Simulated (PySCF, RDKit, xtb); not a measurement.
# BPH2S: from the formula to a structure

Task: start from the formula BPH2S, draw up candidate structures, narrow them down in stages, and characterise the one that lies lowest at 298.15 K.

Plan: many cheap relaxations first (GFN2-xTB), then density-functional screening, relaxation at B3LYP-D4/def2-SVP, vibrations (at GFN2-xTB) and a final energy. The numbers are computed, not measured.

3 further runs of the same task are left out: 1 that didn't finish, 2 set aside as unsound or not needed.

### Step 1. Candidates

All bonding patterns within simple valence rules are listed by program: one Lewis structure each, at most two rings and one unusual centre or charged pair. O–O, O–halogen and N–halogen bonds and N–N–N chains are not drawn. That gives 18 candidates.

c042 P#[B-][SH2+]; c071 BP=S; c145 B1P=[SH]1; c182 P=BS; c209 B#[SH]=P; c374 B#[P@H]S; c404 B=[P@@H]=S; c440 B#[P@@H]S; c559 B=[SH]#P; c623 BS#P; c678 B=S=P; c720 B=[P@H]=S; c755 B1=[SH][P@H]1; c856 PB=S; c872 [BH2-]1P=[S+]1; c924 B1[P@H]S1; c986 B#SP; c987 B=PS.

Candidates are built by distance geometry, with a force field where one applies, in up to four conformers (letters a to d). 6 starts with atoms placed at random are added, to find patterns that the rules miss.

### Step 2. Cheap relaxation of all starts

All 24 starts are relaxed the same way. One of them, c251 (atoms placed at random), in full:

start.xyz reads:

```xyz
5
c251
B      0.695360     0.719600    -0.055800
P      1.294570    -1.030920     0.095620
S     -0.917340     1.020800    -0.018610
H     -0.357020    -1.765690     0.495690
H      0.509590     1.554170     1.248290
```

Run with:

```bash
$ xtb start.xyz --gfn 2 --opt
```

The program printed (excerpt; [...] marks lines left out):

```text
* xtb version 6.7.1
[...]
          :  # basis functions                  26          :
[...]
          :  # electrons                        16          :
[...]
          :  Hamiltonian                  GFN2-xTB          :
[...]
          :  net charge                          0          :
          :  unpaired electrons                  0          :
[...]
   *** convergence criteria satisfied after 17 iterations ***
[...]
   *** GEOMETRY OPTIMIZATION CONVERGED AFTER 27 ITERATIONS ***
[...]
   *** convergence criteria satisfied after 3 iterations ***
[...]
         ::                     SUMMARY                     ::
         :::::::::::::::::::::::::::::::::::::::::::::::::::::
         :: total energy              -8.020676546083 Eh    ::
         :: gradient norm              0.000300521831 Eh/a0 ::
         :: HOMO-LUMO gap              3.279493270715 eV    ::
         ::.................................................::
         :: SCC energy                -8.071466318443 Eh    ::
         :: -> isotropic ES            0.024601195853 Eh    ::
         :: -> anisotropic ES         -0.000517887340 Eh    ::
         :: -> anisotropic XC          0.002625055810 Eh    ::
         :: -> dispersion             -0.002867385455 Eh    ::
         :: repulsion energy           0.050789772360 Eh    ::
         :: add. restraining           0.000000000000 Eh    ::
         :: total charge               0.000000000000 e     ::
         :::::::::::::::::::::::::::::::::::::::::::::::::::::
[...]
         8        2.0000           -0.3978374             -10.8257 (HOMO)
         9                         -0.2773183              -7.5462 (LUMO)
[...]
          | TOTAL ENERGY               -8.020676546083 Eh   |
          | GRADIENT NORM               0.000300521831 Eh/α |
          | HOMO-LUMO GAP               3.279493270715 eV   |
           -------------------------------------------------
[...]
```

Hardware: 2 threads of Arm Neoverse V2, shared host.

### Step 3. Distinct minima at GFN2-xTB

24 of the 24 relaxations converged; the search merged 13 into others by its test of bonds and energy. 11 distinct structures remain:

```
label             start     SMILES after     spin  energy (kcal/mol)           note
c404a  drawn and random        B1[P@H]S1  singlet                0.0  bonds changed
c872a             drawn   [BH2-]1P=[S+]1  singlet                1.6               
c856a             drawn             PB=S  singlet                6.8               
 c514  random and drawn  [BH]1[P][SH]1 ‡  singlet               21.5               
c182a             drawn             P=BS  singlet               31.9               
 c289            random    [P][BH][SH] ‡  singlet               35.8               
c986a             drawn  [B]1[PH2][S]1 ‡  singlet               61.4  bonds changed
c042a             drawn     P#[B-][SH2+]  singlet               74.8               
c440a             drawn  [B]1[PH][SH]1 ‡  singlet               84.0  bonds changed
c209a             drawn  [B]1[PH][SH]1 ‡  singlet               86.5  bonds changed
 c913            random        [H]P(#B)S  singlet               93.6
```

‡ marks the bonded skeleton alone, with all bonds drawn single: no Lewis structure was assigned that passes a check against the bond lengths.

### Step 4. Screening with a density functional

A choice of the minima (the low ones first, few conformers of a pattern, up to a cap) and the lowest that fell apart get a single point at r2SCAN-D4/def2-SVP on the tight-binding geometry, and one at HF/STO-3G for comparison. Some singlets are also tried as triplets at the same geometry (label ending in t). The first, c404a:

run.py reads:

```python
# B1[P@H]S1
from pyscf import gto, dft

system = gto.M(
    atom='''
B        0.772229      -0.701832       1.368191
P        0.147802       1.010420       1.811512
S       -0.906581      -0.869822       1.768737
H        1.636424      -1.380047       1.015454
H        0.532584       0.978639       3.166011
''',
    basis='def2-svp',
    charge=0,
    max_memory=3720,
    verbose=3,
    spin=0,
)

mf = dft.RKS(system, xc='r2scan')
mf = mf.density_fit(auxbasis='def2-universal-jkfit')
mf.disp = 'd4'
mf.conv_tol = 1e-09
mf.grids.level = 3
mf.max_cycle = 100
mf.kernel()
if not mf.converged:
    mf = mf.newton().run(mf.mo_coeff, mf.mo_occ)

energy = mf.e_tot
print('E(%s) = %.9f' % ('R2SCAN', energy))
```

Run with:

```bash
$ OMP_NUM_THREADS=2 python run.py
```

The program printed:

```text
converged SCF energy = -765.280149333543
E(R2SCAN) = -765.280149334
```

Wall time 3.9 s (2 threads of Arm Neoverse V2, shared host); peak memory 0.3 GiB.

Relative energies in kcal/mol, each column from its lowest structure that stays in one piece:

```
 label           SMILES     spin  GFN2-xTB  HF/STO-3G  r2SCAN-D4/def2-SVP
 c856a             PB=S  singlet       6.8        0.0                 0.0
 c404a        B1[P@H]S1  singlet       0.0       11.3                10.4
 c182a             P=BS  singlet      31.9       42.8                24.1
 c872a   [BH2-]1P=[S+]1  singlet       1.6       25.3                27.9
  c514  [BH]1[P][SH]1 ‡  singlet      21.5       41.2                29.1
  c289    [P][BH][SH] ‡  singlet      35.8       41.7                52.5
c182at             P=BS  triplet         –          –                92.0
c404at        B1[P@H]S1  triplet         –          –                93.0
c856at             PB=S  triplet         –          –                97.7
```

‡ marks the bonded skeleton alone, with all bonds drawn single: no Lewis structure was assigned that passes a check against the bond lengths.

### Step 5. Relaxing the best candidates

3 candidates are relaxed at B3LYP-D4/def2-SVP (chosen among the lowest in one piece). The first, c856a:

start.xyz reads:

```xyz
5
BH2PS
B      0.090906    -0.211482     0.985029
P      1.305515    -0.525164     2.355481
S     -0.872578    -0.008976    -0.279660
H      0.366875    -0.940484     3.289666
H      1.326942     0.777898     2.832322
```

run.py reads:

```python
# PB=S
from pyscf import gto, dft
from pyscf.geomopt.geometric_solver import kernel as optimise

mol = gto.M(
    atom='start.xyz',
    max_memory=3720,
    verbose=3,
    basis='def2-svp',
    charge=0,
)

mf = dft.RKS(mol, xc='b3lyp')
mf = mf.density_fit(auxbasis='def2-universal-jkfit')
mf.disp = 'd4'
mf.conv_tol = 1e-09
mf.grids.level = 3
mf.max_cycle = 100
converged, mol_eq = optimise(mf, maxsteps=120, convergence_set='GAU')
print('converged:', converged)
print(mol_eq.tostring())

mf.reset(mol_eq)
mol = mol_eq
mf.kernel()
if not mf.converged:
    mf = mf.newton().run(mf.mo_coeff, mf.mo_occ)
e_final = mf.e_tot
print(f'total energy: {e_final:.8f} hartree')
```

Run with:

```bash
$ OMP_NUM_THREADS=2 python run.py
```

The program printed:

```text
#|     Arguments passed to driver run_optimizer():      |#
convergence_set           GAU
maxiter                   120
----------------------------------------------------------
Custom engine selected.
Bonds will be generated from interatomic distances less than 1.20 times sum of covalent radii
15 internal coordinates being used (instead of 15 Cartesians)
Internal coordinate system (atoms numbered from 1):
Distance 1-2
Distance 1-3
Distance 2-4
Distance 2-5
Angle 1-2-4
Angle 1-2-5
Angle 4-2-5
LinearAngleX 2-1-3
LinearAngleY 2-1-3
Translation-X 1-5
Translation-Y 1-5
Translation-Z 1-5
Rotation-A 1-5
Rotation-B 1-5
Rotation-C 1-5
> ===== Optimization Info: ====
> Job type: Energy minimization
> Maximum number of optimization cycles: 120
> Initial / maximum trust radius (Angstrom): 0.100 / 0.300
> Convergence Criteria:
> Will converge when all 5 criteria are reached:
>  |Delta-E| < 1.00e-06
>  RMS-Grad  < 3.00e-04
>  Max-Grad  < 4.50e-04
>  RMS-Disp  < 1.20e-03
>  Max-Disp  < 1.80e-03
> === End Optimization Info ===

Geometry optimization cycle 1
Cartesian coordinates (Angstrom)
 Atom        New coordinates             dX        dY        dZ
   B   0.090906  -0.211482   0.985029    0.000000  0.000000  0.000000
   P   1.305515  -0.525164   2.355481    0.000000  0.000000  0.000000
   S  -0.872578  -0.008976  -0.279660    0.000000  0.000000  0.000000
   H   0.366875  -0.940484   3.289666    0.000000  0.000000  0.000000
   H   1.326942   0.777898   2.832322    0.000000  0.000000  0.000000

WARN: Mole.unit (angstrom) is changed to Bohr

converged SCF energy = -765.410265482852
--------------- DFRKS_Scanner gradients ---------------
         x                y                z
0 B     0.0011601830    -0.0010727699    -0.0014702074
1 P    -0.0191666027     0.0126174620     0.0068943157
2 S     0.0069128243    -0.0013357603     0.0094775224
3 H     0.0124279213     0.0072728646    -0.0107386472
4 H    -0.0013565203    -0.0174919749    -0.0041842646
----------------------------------------------
cycle 1: E = -765.410265483  dE = -765.41  norm(grad) = 0.0369612
Step    0 : Gradient = 1.653e-02/2.396e-02 (rms/max) Energy = -765.4102654829
Hessian Eigenvalues: 5.00000e-02 5.00000e-02 5.00000e-02 ... 2.50000e-01 2.50000e-01 5.06930e-01

Geometry optimization cycle 2
Cartesian coordinates (Angstrom)
 Atom        New coordinates             dX        dY        dZ
   B   0.084775  -0.210090   0.976207   -0.006131  0.001392 -0.008822
   P   1.319646  -0.530480   2.364935    0.014131 -0.005316  0.009454
   S  -0.884581  -0.007330  -0.299589   -0.012003  0.001646 -0.019929
   H   0.346967  -0.979453   3.310616   -0.019908 -0.038969  0.020950
   H   1.352027   0.819683   2.831796    0.025085  0.041785 -0.000526
converged SCF energy = -765.412157736454
--------------- DFRKS_Scanner gradients ---------------
         x                y                z
0 B     0.0009940493    -0.0005854399    -0.0000409039
1 P    -0.0022828850     0.0010017254    -0.0010270725
2 S     0.0002335569     0.0000037007     0.0004858946
3 H     0.0001972625    -0.0007868560     0.0004343451
4 H     0.0008380007     0.0003522123     0.0001266929
----------------------------------------------
cycle 2: E = -765.412157736  dE = -0.00189225  norm(grad) = 0.00325302
Step    1 : Displace = 3.379e-02/4.857e-02 (rms/max) Trust = 1.000e-01 (=) Grad = 1.455e-03/2.696e-03 (rms/max) E (change) = -765.4121577365 (-1.892e-03) Quality = 0.969
Hessian Eigenvalues: 4.99992e-02 5.00000e-02 5.00000e-02 ... 2.50000e-01 2.50441e-01 5.04011e-01

Geometry optimization cycle 3
Cartesian coordinates (Angstrom)
 Atom        New coordinates             dX        dY        dZ
   B   0.086754  -0.210213   0.978823    0.001979 -0.000123  0.002617
   P   1.327288  -0.534134   2.366326    0.007642 -0.003654  0.001391
   S  -0.884699  -0.006197  -0.296121   -0.000118  0.001133  0.003468
   H   0.345111  -0.973518   3.306264   -0.001856  0.005935 -0.004352
   H   1.345455   0.817175   2.829800   -0.006572 -0.002508 -0.001996
converged SCF energy = -765.412197921617
--------------- DFRKS_Scanner gradients ---------------
         x                y                z
0 B     0.0004260788    -0.0001775787     0.0002843614
1 P    -0.0007456381     0.0003173242    -0.0003596538
2 S    -0.0000661423     0.0000083455    -0.0001194973
3 H     0.0001037791    -0.0002190343     0.0001251996
4 H     0.0002616321     0.0000561184     0.0000481295
----------------------------------------------
cycle 3: E = -765.412197922  dE = -4.01852e-05  norm(grad) = 0.0011167
Step    2 : Displace = 6.452e-03/8.468e-03 (rms/max) Trust = 1.414e-01 (+) Grad = 4.994e-04/8.866e-04 (rms/max) E (change) = -765.4121979216 (-4.019e-05) Quality = 1.306
Hessian Eigenvalues: 4.99160e-02 5.00000e-02 5.00000e-02 ... 2.49995e-01 2.53637e-01 5.09523e-01

Geometry optimization cycle 4
Cartesian coordinates (Angstrom)
 Atom        New coordinates             dX        dY        dZ
   B   0.088556  -0.210501   0.980069    0.001802 -0.000288  0.001245
   P   1.331263  -0.535651   2.367567    0.003975 -0.001517  0.001242
   S  -0.884373  -0.005461  -0.293461    0.000325  0.000736  0.002660
   H   0.343803  -0.970724   3.304012   -0.001308  0.002794 -0.002252
   H   1.342242   0.816603   2.828577   -0.003213 -0.000572 -0.001223
converged SCF energy = -765.412202711723
--------------- DFRKS_Scanner gradients ---------------
         x                y                z
0 B    -0.0000571368     0.0000511391     0.0001141756
1 P     0.0000083743    -0.0000213849    -0.0000474983
2 S     0.0000138359    -0.0000278288    -0.0000788721
3 H     0.0000097717     0.0000012841    -0.0000051433
4 H     0.0000045664    -0.0000178585    -0.0000038873
----------------------------------------------
cycle 4: E = -765.412202712  dE = -4.79011e-06  norm(grad) = 0.000171361
Step    3 : Displace = 3.388e-03/4.206e-03 (rms/max) Trust = 2.000e-01 (+) Grad = 7.663e-05/1.375e-04 (rms/max) E (change) = -765.4122027117 (-4.790e-06) Quality = 1.010
Hessian Eigenvalues: 4.91976e-02 5.00000e-02 5.00000e-02 ... 2.49992e-01 2.62918e-01 5.08511e-01

Geometry optimization cycle 5
Cartesian coordinates (Angstrom)
 Atom        New coordinates             dX        dY        dZ
   B   0.089391  -0.210698   0.980088    0.000835 -0.000197  0.000019
   P   1.331747  -0.535508   2.368089    0.000484  0.000143  0.000521
   S  -0.884133  -0.005270  -0.292867    0.000240  0.000191  0.000594
   H   0.343651  -0.970345   3.304012   -0.000151  0.000379  0.000001
   H   1.342015   0.816927   2.828660   -0.000227  0.000325  0.000083
converged SCF energy = -765.412202878179
--------------- DFRKS_Scanner gradients ---------------
         x                y                z
0 B    -0.0000683598     0.0000441359     0.0000565084
1 P     0.0000297796    -0.0000297542    -0.0000325957
2 S     0.0000227026    -0.0000228273    -0.0000370605
3 H    -0.0000006468     0.0000054433    -0.0000042340
4 H    -0.0000041291    -0.0000114231    -0.0000035000
----------------------------------------------
cycle 5: E = -765.412202878  dE = -1.66455e-07  norm(grad) = 0.000123558
Step    4 : Displace = 4.787e-04/6.240e-04 (rms/max) Trust = 2.828e-01 (+) Grad = 5.526e-05/9.907e-05 (rms/max) E (change) = -765.4122028782 (-1.665e-07) Quality = 1.291
Hessian Eigenvalues: 4.91976e-02 5.00000e-02 5.00000e-02 ... 2.49992e-01 2.62918e-01 5.08511e-01
Converged! =D

converged: True
B           0.08939077       -0.21069788        0.98008791
P           1.33174695       -0.53550799        2.36808881
S          -0.88413343       -0.00527009       -0.29286660
H           0.34365149       -0.97034511        3.30401210
H           1.34201518        0.81692745        2.82865990
converged SCF energy = -765.412202878826
total energy: -765.41220288 hartree
```

Run time: 11 s. Hardware: 2 threads of Arm Neoverse V2, shared host; peak memory 0.61 GiB.

Energy change by step (eV): 0.0000, -0.0515, -0.0526, -0.0527, -0.0527.

After the run. Bond lengths: B1–P2 1.891 Å, B1–S3 1.616 Å, P2–H4 1.429 Å, P2–H5 1.429 Å. Angles: P2–B1–S3 174.9°, B1–P2–H4 94.5°, B1–P2–H5 94.5°, H4–P2–H5 94.7°.

### Step 6. Ranking at B3LYP-D4/def2-SVP

```
label     spin  r2SCAN-D4/def2-SVP (kcal/mol)  B3LYP-D4/def2-SVP, relaxed (kcal/mol)  time
c856a  singlet                            0.0                                    0.0  11 s
c404a  singlet                           10.4                                   11.7  15 s
c182a  singlet                           24.1                                   24.1  17 s
```

c856a: Bond lengths: B1–P2 1.891 Å, B1–S3 1.616 Å, P2–H4 1.429 Å, P2–H5 1.429 Å. Angles: P2–B1–S3 174.9°, B1–P2–H4 94.5°, B1–P2–H5 94.5°, H4–P2–H5 94.7°.

c404a: Bond lengths: B1–P2 1.913 Å, B1–S3 1.745 Å, P2–S3 2.239 Å, B1–H4 1.193 Å, P2–H5 1.439 Å. Angles: B1–P2–S3 48.9°, P2–B1–S3 75.3°, B1–S3–P2 55.8°, B1–P2–H5 96.0°, S3–P2–H5 98.1°, P2–B1–H4 146.1°, S3–B1–H4 138.6°.

c182a: Bond lengths: B1–P2 1.741 Å, B1–S3 1.748 Å, P2–H4 1.439 Å, S3–H5 1.359 Å. Angles: P2–B1–S3 175.1°, B1–P2–H4 87.4°, B1–S3–H5 97.5°.

[end of part 1 of 3]
